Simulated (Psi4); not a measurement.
# wB97M-V/def2-SVPD run of S2F2 (SMILES FS(F)=S)

What is the vertical electron affinity of S2F2 at wB97M-V/def2-SVPD? 

The calculation is run with Psi4 1.11.

2 further runs of the same task are left out: 2 set aside as unsound or not needed.

### 1 The system as given

S2F2: 4 atoms, total charge 0, spin state singlet. SMILES: `FS(F)=S`. The shape is that of a PBE0-D4/def2-TZVP optimisation.

Bond lengths: F1–S2 1.606 Å, S2–F3 1.606 Å, S2–S4 1.859 Å. Angles: F1–S2–F3 92.0°, F1–S2–S4 107.9°, F3–S2–S4 107.9°.

### 2 A single-point energy at wB97M-V/def2-SVPD

Input file input.json:

```json
{
 "schema_name": "qcschema_input",
 "schema_version": 1,
 "molecule": {
  "schema_name": "qcschema_molecule",
  "schema_version": 2,
  "symbols": ["F", "S", "F", "S"],
  "geometry": [1.38881642, 0.63644086, 2.26587611, -0.9087504, -0.17020763, 0.45491377, 0.59235355, -2.61243298, -0.54082072, -1.07243847, 2.14618086, -2.17996916],
  "molecular_charge": 0,
  "molecular_multiplicity": 1,
  "fix_symmetry": "c1",
  "fix_com": true,
  "fix_orientation": true
 },
 "driver": "energy",
 "model": {
  "method": "wb97m-v",
  "basis": "def2-SVPD"
 },
 "keywords": {
  "reference": "rks",
  "puream": true,
  "e_convergence": 1e-09,
  "d_convergence": 1e-08,
  "scf_type": "pk",
  "dft_radial_points": 99,
  "dft_spherical_points": 590
 }
}
```

Run with:

```sh
psi4 --qcschema input.json -n 1 --memory 2200MB
```

stdout:

```text
[...]
  Running in c1 symmetry.
[...]
  Nuclear repulsion =  240.671041810069113
[...]
  Multiplicity = 1
[...]
  Nalpha       = 25
  Nbeta        = 25
[...]
    Number of basis functions: 100
[...]
   @RKS iter   1:  -995.43169936755771    1.55335e-01   5.20291e-03 DIIS/ADIIS
[...]
   @RKS iter  13:  -995.55348977118786   -3.06954e-12   6.93753e-09 DIIS
[...]
    Orbital Energies [Eh]
    ---------------------
    Doubly Occupied:
       1A    -89.414315     2A    -89.199643     3A    -24.976304
       4A    -24.976288     5A     -8.341399     6A     -8.153297
       7A     -6.257868     8A     -6.256809     9A     -6.248051
      10A     -6.070322    11A     -6.063402    12A     -6.061008
      13A     -1.412226    14A     -1.356007    15A     -1.002660
      16A     -0.809386    17A     -0.704957    18A     -0.668847
      19A     -0.641200    20A     -0.593078    21A     -0.584042
      22A     -0.567573    23A     -0.472724    24A     -0.409413
      25A     -0.383034
[...]
  @RKS Final Energy:  -995.55348977118786
   => Energetics <=
    Nuclear Repulsion Energy =            240.6710418100691129
    One-Electron Energy =               -1854.7391180952706691
    Two-Electron Energy =                 673.3465728583511236
    DFT Exchange-Correlation Energy =     -55.0378319410542787
    Empirical Dispersion Energy =           0.0000000000000000
    VV10 Nonlocal Energy =                  0.2058455967168825
    Total Energy =                       -995.5534897711878557
[...]
 Multipole Moments:
 ------------------------------------------------------------------------------------
     Multipole            Electronic (a.u.)      Nuclear  (a.u.)        Total (a.u.)
 ------------------------------------------------------------------------------------
 L = 1.  Multiply by 2.5417464519 to convert [e a0] to [Debye]
 Dipole X            :         13.4623517          -13.8684922           -0.4061405
 Dipole Y            :        -13.8353519           13.8316426           -0.0037093
 Dipole Z            :         12.1949806          -12.0753877            0.1195929
 Magnitude           :                                                    0.4233985
[...]
```

The result, in JSON:

```text
{
 "driver": "energy",
 "model": {
  "method": "wb97m-v",
  "basis": "def2-SVPD"
 },
 "success": true,
 "return_result": -995.5534897711879,
 "properties": {
  "calcinfo_nbasis": 100,
  "calcinfo_nmo": 100,
  "calcinfo_nalpha": 25,
  "calcinfo_nbeta": 25,
  "calcinfo_natom": 4,
  "nuclear_repulsion_energy": 240.6710418100691,
  "return_energy": -995.5534897711879,
  "scf_one_electron_energy": -1854.7391180952707,
  "scf_two_electron_energy": 673.3465728583511,
  "scf_vv10_energy": 0.20584559671688252,
  "scf_xc_energy": -55.03783194105428,
  "scf_dipole_moment": [-0.4061404602700236, -0.003709302520691793, 0.11959291739399092],
  "scf_total_energy": -995.5534897711879,
  "scf_iterations": 13
 }
}
```

Wall time 92 s (1 thread of Intel Xeon Platinum 8259CL at 2.50GHz (Skylake/Cascade Lake), shared host); peak memory 1.2 GiB.

### 3 The doublet anion

Input file input.dat:

```
memory 2200 mb

molecule molecule1 {
  -1 2
  F      1.38881642     0.63644086     2.26587611
  S     -0.90875040    -0.17020763     0.45491377
  F      0.59235355    -2.61243298    -0.54082072
  S     -1.07243847     2.14618086    -2.17996916
  units au
  symmetry c1
}

set globals {
  basis def2-SVPD
  reference uks
  puream true
  e_convergence 1e-09
  d_convergence 1e-08
  scf_type pk
  dft_radial_points 99
  dft_spherical_points 590
  maxiter 100
}

e_tot, wfn = energy("wb97m-v", return_wfn=True)
```

Run with:

```sh
psi4 input.dat output.dat -n 1
```

output.dat:

```text
[...]
  Running in c1 symmetry.
[...]
  Nuclear repulsion =  240.671041810069113
[...]
  Multiplicity = 2
[...]
  Nalpha       = 26
  Nbeta        = 25
[...]
    Number of basis functions: 100
[...]
   @UKS iter   1:  -995.43617636904924    1.50858e-01   5.13110e-03 ADIIS/DIIS
[...]
   @UKS iter  14:  -995.55853067096007   -8.86757e-12   6.53214e-09 DIIS
[...]
   @S^2 Observed:                7.528802229E-01
[...]
    Orbital Energies [Eh]
    ---------------------
    Alpha Occupied:
       1A    -89.123499     2A    -88.953995     3A    -24.736791
       4A    -24.736776     5A     -8.056062     6A     -7.907604
       7A     -5.972457     8A     -5.972052     9A     -5.964037
      10A     -5.824744    11A     -5.817205    12A     -5.816734
      13A     -1.178760    14A     -1.125340    15A     -0.757871
      16A     -0.575267    17A     -0.480684    18A     -0.435677
      19A     -0.412236    20A     -0.366676    21A     -0.358755
      22A     -0.341324    23A     -0.235210    24A     -0.190346
      25A     -0.153830    26A     -0.001092
    Alpha Virtual:
[...]
  @UKS Final Energy:  -995.55853067096007
   => Energetics <=
    Nuclear Repulsion Energy =            240.6710418100691129
    One-Electron Energy =               -1867.0908852478801236
    Two-Electron Energy =                 685.8515246106800305
    DFT Exchange-Correlation Energy =     -55.1982260464305412
    Empirical Dispersion Energy =           0.0000000000000000
    VV10 Nonlocal Energy =                  0.2080142026015987
    Total Energy =                       -995.5585306709600673
[...]
 Multipole Moments:
 ------------------------------------------------------------------------------------
     Multipole            Electronic (a.u.)      Nuclear  (a.u.)        Total (a.u.)
 ------------------------------------------------------------------------------------
 L = 1.  Multiply by 2.5417464519 to convert [e a0] to [Debye]
 Dipole X            :          1.4286481           -1.2613671            0.1672809
 Dipole Y            :         -1.6777488            1.2580585           -0.4196903
 Dipole Z            :          1.5366916           -1.0982994            0.4383921
 Magnitude           :                                                    0.6295320
[...]
```

Wall time 1.8 min (1 thread of Intel Xeon Platinum 8259CL at 2.50GHz (Skylake/Cascade Lake), shared host); peak memory 1.2 GiB.

### 4 What came out

At wB97M-V/def2-SVPD:

| quantity | value |
| --- | --- |
| singlet S2F2: total energy | -995.55349 Eh |
| singlet S2F2: dipole moment | 1.08 D |
| singlet S2F2: HOMO energy | -10.42 eV |
| singlet S2F2: LUMO energy | -0.30 eV |
| singlet S2F2: HOMO–LUMO gap | 10.13 eV |
| doublet anion: total energy | -995.55853 Eh |
| doublet anion: HOMO energy (highest over α and β) | -0.03 eV |
| doublet anion: LUMO energy (lowest over α and β) | 4.75 eV |
| doublet anion: ⟨S²⟩ | 0.753 |
| vertical electron affinity (to the doublet anion) | 0.137 eV |

At fixed nuclei the extra electron is bound by 0.14 eV (3.2 kcal/mol).
